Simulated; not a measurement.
**Nudged elastic band run: CH$_{4}$NSi, charge -1**

input.yaml

```yaml
crystal:
  periodic: [false, false, false]
  atoms:
    - { symbol: "N", position_ang: [-1.01608, -1.846527, 0.336155] }
    - { symbol: C, position_ang: [0.02003, -1.218862, -0.074745] }
    - { symbol: Si, position_ang: [0.449258, 0.649123, -0.157552] }
    - { symbol: H, position_ang: [-1.780556, -1.25017, 0.697293] }
    - { symbol: H, position_ang: [0.807924, 0.888809, -1.596016] }
    - { symbol: H, position_ang: [-0.228512, 2.007499, 0.20809] }
    - { symbol: H, position_ang: [1.747935, 0.770138, 0.586785] }
total_charge: -1
basis:
  gaussian: { orbitals: def2-TZVP }
hamiltonian:
  xc: b3lyp
  dispersion: d4
neb:
  order_check: false
  images: 5
  f_tol: 0.05
  max_iterations: 60
  initial_path: idpp
  final_atoms:
    - { symbol: "N", position_ang: [-1.34236967, -1.64091022, 0.22970897] }
    - { symbol: C, position_ang: [-0.99217202, -0.58783076, -0.40768375] }
    - { symbol: Si, position_ang: [0.45677068, 0.64235164, -0.15694256] }
    - { symbol: H, position_ang: [-0.74360646, -1.8891749, 1.0370765] }
    - { symbol: H, position_ang: [1.16591638, 0.66995438, -1.4804623] }
    - { symbol: H, position_ang: [-0.20044568, 1.98834708, -0.04850976] }
    - { symbol: H, position_ang: [1.65590576, 0.81727279, 0.82682289] }
```

Command:

```bash
$ dft run input.yaml --threads 2 --pin off --max-ram 3072MiB --backend cpu --events-out ev --progress --plain --runs-dir out
```

Output, in part (warnings, iteration lines, the closing report on the highest movable image, with atoms numbered from 0; the dipole of an ion depends on the origin):

```
NEB end point (image 0): max|allowed force component| = 1.007e-2 eV/Å (the criterion of neb.relax_end_points is 1.000e-2)
NEB end point (image 6): max|allowed force component| = 9.387e-3 eV/Å (the criterion of neb.relax_end_points is 1.000e-2)
NEB iter   1: max|band force component| = 1.078e0 eV/Å  barrier→ = 0.4394 eV  barrier← = 0.4394 eV  Δτ_max = 0.1914 Å  (199 SCF iters)
NEB iter   2: max|band force component| = 8.706e-1 eV/Å  barrier→ = 0.2771 eV  barrier← = 0.2771 eV  Δτ_max = 0.2000 Å  (162 SCF iters)
NEB iter   3: max|band force component| = 5.729e-1 eV/Å  barrier→ = 0.1833 eV  barrier← = 0.1833 eV  Δτ_max = 0.0968 Å  (176 SCF iters)
NEB iter   4: max|band force component| = 2.629e-1 eV/Å  barrier→ = 0.1648 eV  barrier← = 0.1648 eV  CI = image 3  Δτ_max = 0.0869 Å  (163 SCF iters)
NEB iter   5: max|band force component| = 1.756e-1 eV/Å  barrier→ = 0.1543 eV  barrier← = 0.1543 eV  CI = image 3  Δτ_max = 0.1125 Å  (164 SCF iters)
NEB iter   6: max|band force component| = 7.800e-2 eV/Å  barrier→ = 0.1523 eV  barrier← = 0.1523 eV  CI = image 3  Δτ_max = 0.0368 Å  (162 SCF iters)
NEB iter   7: max|band force component| = 5.747e-2 eV/Å  barrier→ = 0.1523 eV  barrier← = 0.1523 eV  CI = image 3  Δτ_max = 0.0120 Å  (164 SCF iters)
NEB iter   8: max|band force component| = 3.555e-2 eV/Å  barrier→ = 0.1519 eV  barrier← = 0.1519 eV  CI = image 3  Δτ_max = 0.0000 Å  (421 SCF iters)
Total energy: -10469.84704342 eV, -384.7597821284 hartree
Atom 0 at    -1.104752    -1.656153     0.376286 Å, force    -0.001159     0.003125     0.007858 eV/Å
Atom 1 at    -0.449869    -1.162957    -0.625638 Å, force    -0.006527    -0.008898     0.005450 eV/Å
Atom 2 at     0.439913     0.551492    -0.321520 Å, force     0.005925     0.008880    -0.001106 eV/Å
Atom 3 at    -1.099455    -1.093839     1.259383 Å, force     0.002182    -0.006012    -0.014871 eV/Å
Atom 4 at     1.180458     1.066172    -1.526141 Å, force    -0.000919    -0.001231    -0.000310 eV/Å
Atom 5 at    -0.456781     1.715053     0.062976 Å, force    -0.001032     0.003724     0.000921 eV/Å
Atom 6 at     1.490485     0.580243     0.774665 Å, force     0.001530     0.000413     0.002058 eV/Å
Dipole moment:     0.215238     0.546244     0.284116 e Å
```

The run converged. A vibrational analysis at the climbing image gives one clearly imaginary mode, 252i cm⁻¹: a first-order saddle point. Limits of this set-up: an anion without diffuse functions.

Final band (atoms are numbered from 1 in the order of the input):

```json
{"image": "0", "path coordinate (Å)": "0.00", "energy (kcal/mol)": "0.0", "dihedral N1–C2–Si3–H7 (°)": "125"}
{"image": "1", "path coordinate (Å)": "0.49", "energy (kcal/mol)": "0.7", "dihedral N1–C2–Si3–H7 (°)": "105"}
{"image": "2", "path coordinate (Å)": "0.98", "energy (kcal/mol)": "2.4", "dihedral N1–C2–Si3–H7 (°)": "83"}
{"image": "3", "path coordinate (Å)": "1.47", "energy (kcal/mol)": "3.5", "dihedral N1–C2–Si3–H7 (°)": "60"}
{"image": "4", "path coordinate (Å)": "1.96", "energy (kcal/mol)": "2.4", "dihedral N1–C2–Si3–H7 (°)": "38"}
{"image": "5", "path coordinate (Å)": "2.44", "energy (kcal/mol)": "0.7", "dihedral N1–C2–Si3–H7 (°)": "17"}
{"image": "6", "path coordinate (Å)": "2.93", "energy (kcal/mol)": "0.0", "dihedral N1–C2–Si3–H7 (°)": "0"}
```

Run time: 68 s on 2 threads of Intel(R) Xeon(R) Platinum 8375C CPU @ 2.90GHz (Ice Lake) (shared host), peak memory 0.22 GiB.
